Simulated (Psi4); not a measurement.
# C2H4O2 (acetic acid): a chain of runs

Wanted: a series of 16 runs (PBE0-D4/def2-SVP, UPBE0-D4/def2-SVP) of C2H4O2 and its partners. 

Program for the calculation: Psi4 1.11.

## (1) Starting point

The species is C2H4O2 (8 atoms), meant as a singlet with charge 0. As SMILES, `CC(=O)O`. The shape is that of a PBE0-D4/def2-TZVP optimisation. This is one conformer, not always the lowest.

Bond lengths: C1–C2 1.495 Å, C2–O3 1.200 Å, C2–O4 1.346 Å, C1–H5 1.092 Å, C1–H6 1.092 Å, C1–H7 1.087 Å, O4–H8 0.968 Å. Angles: C1–C2–O3 126.0°, C1–C2–O4 111.6°, O3–C2–O4 122.4°, C2–C1–H5 109.8°, C2–C1–H6 109.8°, C2–C1–H7 109.6°, C2–O4–H8 106.4°, H5–C1–H6 107.3°, H5–C1–H7 110.2°, H6–C1–H7 110.2°.

## (2) The energy at PBE0-D4/def2-SVP (density fitting) (run 1)

File calc.inp:

```
memory 1600 mb

molecule {
  C     -0.014500     0.930100    -0.238800
  C      0.292500    -0.474400     0.172400
  O      1.373300    -0.900900     0.472400
  O     -0.812400    -1.243900     0.171800
  H     -0.453400     0.934500    -1.238300
  H     -0.751800     1.361000     0.441100
  H      0.897000     1.521400    -0.227000
  H     -0.530700    -2.127900     0.446200
  symmetry c1
}


energy_value, wavefunction = energy('pbe0-d4/def2-SVP', return_wfn=True)
print_variables()
```

The run is started by

```bash
$ psi4 -i calc.inp -o calc.out -n 1
```

calc.out (excerpt; [...] marks lines left out):

```text
[...]
  Running in c1 symmetry.
[...]
  Nuclear repulsion =  121.695256622274343
[...]
  Multiplicity = 1
[...]
  Nalpha       = 16
  Nbeta        = 16
[...]
    Number of basis functions: 76
[...]
   @DF-RKS iter   1:  -228.43201731824735   -2.31482e-01   9.73922e-03 DIIS/ADIIS
[...]
   @DF-RKS iter   9:  -228.66893909065985   -7.96774e-09   1.90081e-07 DIIS
[...]
    Orbital Energies [Eh]
    ---------------------
    Doubly Occupied:
       1A    -19.256286     2A    -19.197444     3A    -10.363091
       4A    -10.244919     5A     -1.129080     6A     -1.033515
       7A     -0.777829     8A     -0.629145     9A     -0.504761
      10A     -0.495369    11A     -0.489295    12A     -0.424954
      13A     -0.408900    14A     -0.406934    15A     -0.336623
      16A     -0.291502
[...]
  @DF-RKS Final Energy:  -228.66893909065985
   => Energetics <=
    Nuclear Repulsion Energy =            121.6952566222743428
    One-Electron Energy =                -552.8935784167292695
    Two-Electron Energy =                 224.7449012518364384
    DFT Exchange-Correlation Energy =     -22.2123541093681034
    Empirical Dispersion Energy =          -0.0031644386732167
    VV10 Nonlocal Energy =                  0.0000000000000000
    Total Energy =                       -228.6689390906598476
[...]
 Multipole Moments:
 ------------------------------------------------------------------------------------
     Multipole            Electronic (a.u.)      Nuclear  (a.u.)        Total (a.u.)
 ------------------------------------------------------------------------------------
 L = 1.  Multiply by 2.5417464519 to convert [e a0] to [Debye]
 Dipole X            :          0.8917792           -1.5016879           -0.6099088
 Dipole Y            :         -3.1179497            3.2727274            0.1547777
 Dipole Z            :          0.9502016           -1.0977640           -0.1475624
 Magnitude           :                                                    0.6463122
[...]
```

Wall time 16 s (1 thread of AMD EPYC, shared host); peak memory 0.56 GiB.

## (3) The distorted shape: a single-point energy at PBE0-D4/def2-SVP (density fitting) (run 2)

File c2h4o2.py:

```python
import psi4

psi4.set_memory('1600 MB')
psi4.set_num_threads(1)
psi4.core.set_output_file('c2h4o2.out', False)

geom = psi4.geometry("""
0 1
C
C 1 1.271
O 2 1.200013 1 125.97898
O 2 1.346453 3 122.41665 1 179.99409
H 1 1.091629 2 109.76218 3 121.13798
H 1 1.091581 5 107.28544 2 -119.21768
H 1 1.086557 6 110.18397 5 119.95974
H 4 0.967526 2 106.44626 3 -0.0013
symmetry c1
""")

options = {'basis': 'def2-SVP'}
psi4.set_options(options)

result, w = psi4.energy('PBE0-D4', return_wfn=True)
print(f'total energy {result:.8f} hartree = {result * 27.211386:.5f} eV')
```

The run is started by

```bash
$ python c2h4o2.py
```

c2h4o2.out (excerpt; [...] marks lines left out):

```text
[...]
  Running in c1 symmetry.
[...]
  Nuclear repulsion =  127.055480280588071
[...]
  Multiplicity = 1
[...]
  Nalpha       = 16
  Nbeta        = 16
[...]
    Number of basis functions: 76
[...]
   @DF-RKS iter   1:  -228.36013981141818    1.42754e-01   1.00676e-02 ADIIS/DIIS
[...]
   @DF-RKS iter   9:  -228.62347436372153   -6.38821e-09   2.01667e-07 DIIS
[...]
    Orbital Energies [Eh]
    ---------------------
    Doubly Occupied:
       1A    -19.246509     2A    -19.185212     3A    -10.340803
       4A    -10.229585     5A     -1.127640     6A     -1.028297
       7A     -0.830377     8A     -0.621885     9A     -0.523953
      10A     -0.516179    11A     -0.490163    12A     -0.425457
      13A     -0.409197    14A     -0.393395    15A     -0.330088
      16A     -0.284010
[...]
  @DF-RKS Final Energy:  -228.62347436372153
   => Energetics <=
    Nuclear Repulsion Energy =            127.0554802805880712
    One-Electron Energy =                -563.4698455159771129
    Two-Electron Energy =                 230.1060259800529764
    DFT Exchange-Correlation Energy =     -22.3119070324157462
    Empirical Dispersion Energy =          -0.0032280759697288
    VV10 Nonlocal Energy =                  0.0000000000000000
    Total Energy =                       -228.6234743637215274
[...]
 Multipole Moments:
 ------------------------------------------------------------------------------------
     Multipole            Electronic (a.u.)      Nuclear  (a.u.)        Total (a.u.)
 ------------------------------------------------------------------------------------
 L = 1.  Multiply by 2.5417464519 to convert [e a0] to [Debye]
 Dipole X            :          0.0000476           -0.0001474           -0.0000998
 Dipole Y            :         -0.1970340            0.7732167            0.5761826
 Dipole Z            :          2.8399029           -3.2643848           -0.4244819
 Magnitude           :                                                    0.7156615
[...]
```

On the terminal:

```text
total energy -228.62347436 hartree = -6221.16161 eV
```

Wall time 15 s (1 thread of AMD EPYC, shared host); peak memory 0.56 GiB.

Runs 3 to 9 aren't shown in full; the table further down has their settings and results.

## (4) The distorted shape: the energy at PBE0-D4/def2-SVP (density fitting) (run 10)

File c2h4o2.xyz:

```xyz
8
C2H4O2
C     -0.382903     2.615515    -0.732244
C      0.292500    -0.474400     0.172400
O      1.373300    -0.900900     0.472400
O     -0.812400    -1.243900     0.171800
H     -0.821803     2.619915    -1.731744
H     -1.120203     3.046415    -0.052344
H      0.528597     3.206815    -0.720444
H     -0.530700    -2.127900     0.446200
```

File calc.py:

```python
import psi4

psi4.set_memory('1600 MB')
psi4.set_num_threads(1)
psi4.core.set_output_file('c2h4o2.out', False)

with open('c2h4o2.xyz') as f:
    atoms = ''.join(f.readlines()[2:])
geom = psi4.geometry('0 1\n' + atoms + 'symmetry c1')

psi4.set_options({
    'basis': 'def2-SVP',
})

e = psi4.energy("pbe0-d4")
print(f'pbe0-d4 energy: {e:.10f} Eh')
```

The run is started by

```bash
$ python calc.py
```

c2h4o2.out (excerpt; [...] marks lines left out):

```text
[...]
  Running in c1 symmetry.
[...]
  Nuclear repulsion =  100.205190716773089
[...]
  Multiplicity = 1
[...]
  Nalpha       = 16
  Nbeta        = 16
[...]
    Number of basis functions: 76
[...]
   @DF-RKS iter   1:  -227.89180618098993   -2.80958e-01   1.21347e-02 ADIIS/DIIS
[...]
   @DF-RKS iter  13:  -228.46243492008520   -5.12574e-09   4.34770e-08 DIIS
[...]
    Orbital Energies [Eh]
    ---------------------
    Doubly Occupied:
       1A    -19.283893     2A    -19.250154     3A    -10.389924
       4A    -10.279053     5A     -1.149854     6A     -1.060671
       7A     -0.699183     8A     -0.655829     9A     -0.522560
      10A     -0.487728    11A     -0.477365    12A     -0.426091
      13A     -0.419051    14A     -0.378435    15A     -0.362313
      16A     -0.231716
[...]
  @DF-RKS Final Energy:  -228.46243492008520
   => Energetics <=
    Nuclear Repulsion Energy =            100.2051907167730889
    One-Electron Energy =                -509.4644256890944121
    Two-Electron Energy =                 202.8161284589004083
    DFT Exchange-Correlation Energy =     -22.0170594384985208
    Empirical Dispersion Energy =          -0.0022689681657416
    VV10 Nonlocal Energy =                  0.0000000000000000
    Total Energy =                       -228.4624349200852009
[...]
 Multipole Moments:
 ------------------------------------------------------------------------------------
     Multipole            Electronic (a.u.)      Nuclear  (a.u.)        Total (a.u.)
 ------------------------------------------------------------------------------------
 L = 1.  Multiply by 2.5417464519 to convert [e a0] to [Debye]
 Dipole X            :          1.7149477           -2.1911162           -0.4761685
 Dipole Y            :         -6.4588900            6.4268079           -0.0320821
 Dipole Z            :          1.9448080           -2.0211936           -0.0763855
 Magnitude           :                                                    0.4833223
[...]
```

The script printed:

```text
pbe0-d4 energy: -228.4624349201 Eh
```

Wall time 17 s (1 thread of AMD EPYC, shared host); peak memory 0.49 GiB.

Runs 11 to 15 aren't shown in full; the table further down has their settings and results.

(Continued in part 2 of 2.)
